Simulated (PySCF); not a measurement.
Two species compared at the same levels of theory.

First species: C5H7N.
Atom-mapped SMILES: `[CH2:1]=[CH:2][C:3](=[NH:4])[CH:5]=[CH2:6]` (hydrogens: H7, H8 on C1; H9 on C2; H10 on N4; H11 on C5; H12, H13 on C6)

Second species: C5H7N.
Atom-mapped SMILES: `[CH2:1]=[N:2][C@:3]12[CH2:4][C@H:5]1[CH2:6]2` (hydrogens: H7, H8 on C1; H9, H10 on C4; H11 on C5; H12, H13 on C6)

Levels: B3LYP/def2-SVPD for dipole moment, HOMO energy, LUMO energy, HOMO–LUMO gap, static isotropic polarisability and electronic spatial extent ⟨r²⟩ about the centre of nuclear charge; TDDFT B3LYP/def2-SVPD for lowest singlet excitation; TDA B3LYP/def2-SVPD for lowest triplet excitation (Tamm–Dancoff); ΔSCF B3LYP/def2-SVPD for vertical ionisation energy; PBE0-D3(BJ)/def2-SVP for rotational constant A and rotational constant C. Geometries: PBE0-D3(BJ)/def2-SVP. Each species is one conformer at its optimised geometry, gas phase, non-relativistic unless stated. Electronic properties by PySCF.

The conformers computed, where there is a choice (atom-mapped SMILES and torsion angles):
- `[CH2:1]=[CH:2][C:3](=[NH:4])[CH:5]=[CH2:6]`: C1–C2–C3–N4 -24°, C2–C3–C5–C6 177°
- `[CH2:1]=[N:2][C@:3]12[CH2:4][C@H:5]1[CH2:6]2`: C1–N2–C3–C4 -169°

| property | column X | column Y |
| --- | --- | --- |
| dipole moment | 2.07 D | 1.27 D |
| HOMO energy | -7.13 eV | -6.54 eV |
| LUMO energy | -2.14 eV | -0.81 eV |
| HOMO–LUMO gap | 4.99 eV | 5.73 eV |
| lowest singlet excitation | 4.01 eV | 4.74 eV |
| lowest triplet excitation (Tamm–Dancoff) | 2.91 eV | 3.77 eV |
| static isotropic polarisability | 71.6 au | 67.6 au |
| vertical ionisation energy | 9.20 eV | 8.68 eV |
| electronic spatial extent ⟨r²⟩ about the centre of nuclear charge | 665 bohr² | 527 bohr² |
| rotational constant A | 9.559 GHz | 8.208 GHz |
| rotational constant C | 1.843 GHz | 2.608 GHz |

Task: Which column belongs to which species?

Result: Column X is the first species and column Y the second. The first has 13 atoms and 44 electrons, the second 13 and 44.

Task: How does each property change from the first species to the second?

Result: dipole moment -0.80 D; HOMO energy +0.59 eV; LUMO energy +1.33 eV; HOMO–LUMO gap +0.74 eV; lowest singlet excitation +0.73 eV; lowest triplet excitation (Tamm–Dancoff) +0.86 eV; static isotropic polarisability -4.0 au; vertical ionisation energy -0.52 eV; electronic spatial extent ⟨r²⟩ about the centre of nuclear charge -138 bohr²; rotational constant A -1.351 GHz; rotational constant C +0.765 GHz.

On the first: The dipole matches unit charges of opposite sign 0.43 Å apart (1 e·Å = 4.8032 D). The 10 singlets span 4.01 to 7.22 eV, and their oscillator strengths add up to 0.67.

On the second: S1 lies 0.99 eV below the HOMO–LUMO gap; its leading configuration is HOMO−1→LUMO, weight 0.51, beside HOMO→LUMO, weight 0.48. In atomic units the dipole is 0.50 e·bohr (1 au = 2.5417 D).

Wall time of the runs with 13 atoms in the input: PBE0-D3(BJ)/def2-SVP geometry optimisation (2 runs), 45 to 57 s each; TDDFT B3LYP/def2-SVPD (2 runs), 48 s to 2.4 min each. They ran on one thread of Intel Xeon Platinum 8375C (where recorded). The times give a sense of scale, and aren't a controlled comparison. Some hosts were shared, so the times are rough.
